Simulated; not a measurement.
Energy profile

The step: CH₃NO ([NH2][CH][O]) + HF → CH₃NO ([NH][CH][OH]) + HF; bonds formed: H1–F7, O5–H6; bonds broken: H1–N2, H6–F7 (atoms numbered as in the saddle structure below).

```
8
angstrom
H -1.0101 0.2603 0.5548
N 0.0485 -0.2336 0.8586
C 0.7788 -0.2570 -0.2024
H 1.7930 -0.6552 -0.2112
O 0.3401 0.1959 -1.3221
H -0.6410 0.5311 -1.1130
F -1.7387 0.7565 -0.2804
H 0.4295 -0.5981 1.7158
```

Electronic energies by CCSD(T) at an estimated basis limit (MP2 extrapolated from triple and quadruple zeta, plus CCSD(T) − MP2 in triple zeta), on PBE0-D4/def2-TZVP structures; CH4FNO, closed shell; no counterpoise correction. Basis: def2-TZVPP and def2-QZVPP; cores frozen in the correlated methods. Extrapolation: Hartree–Fock as exp(−7.88 √X), correlation as X^−2.97.

Question: Give the profile in kJ/mol, counted from the separated reactants. (Judge from chemistry; the value comes from the calculation.)

Answer: Computed:
```tsv
point	kJ/mol
separated: CH3NO (linked as [NH2][CH][O]; H1, N2, C3, H4, O5, H8; singlet) + HF (H6, F7; singlet)	0.0
start structure	-55.0
saddle	8.1
end structure	-14.3
separated: HF (H1, F7; singlet) + CH3NO (linked as [NH][CH][OH]; N2, C3, H4, O5, H6, H8; singlet)	43.6
```

No T1 diagnostic of these runs exceeds 0.016.

For scale, one of the runs: CCSD(T)/def2-TZVPP, 180 basis functions, launched by `dft run in.yaml --threads 2 --pin off --events-out ev --progress --plain --max-ram 4352MiB`. The run took 60 s on 2 CPU threads (shared host), with 1.9 GiB of host memory at its peak.
